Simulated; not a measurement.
Reactions of C3H5NO (`NC#CCO`).

Computed with an electronic-structure code on PBE0-D4/def2-TZVP structures; ΔE is electronic, products minus reactants. CCSD(T)/CBS adds triple-zeta CCSD(T) − MP2 to the extrapolated MP2 energy (def2 sets, frozen cores). This one scheme is used for every species. DFT in def2-TZVPP. One conformer a species, not always the lowest.

```
                           reaction  PBE0-D4 (kJ/mol)
  `NC#CCO` + `PS` → `OCSP` + `C#CN`                19
              `NC#CCO` → `C1=NCCO1`              -155
              `NC#CCO` → `COC1=NC1`                16
   `NC#CCO` + H–F → `NC#CF` + CH₃OH               133
`NC#CCO` + `NCS` → `NCSCO` + `C#CN`                 0
```

Q: Give the CCSD(T)/CBS values in the same order. (Best estimate.)

A: Computed: 13, -146, 26, 143, -4 kJ/mol.

Largest T1 diagnostic: 0.014, for `C1=NCCO1`.

Wall times of runs on species here: PBE0-D4/def2-TZVP vibrational analysis (10 runs), 1.2 s to 4.5 min each. They ran on 2 threads of various Arm Neoverse and Intel Xeon processors (where recorded). Some shared hosts; development build.
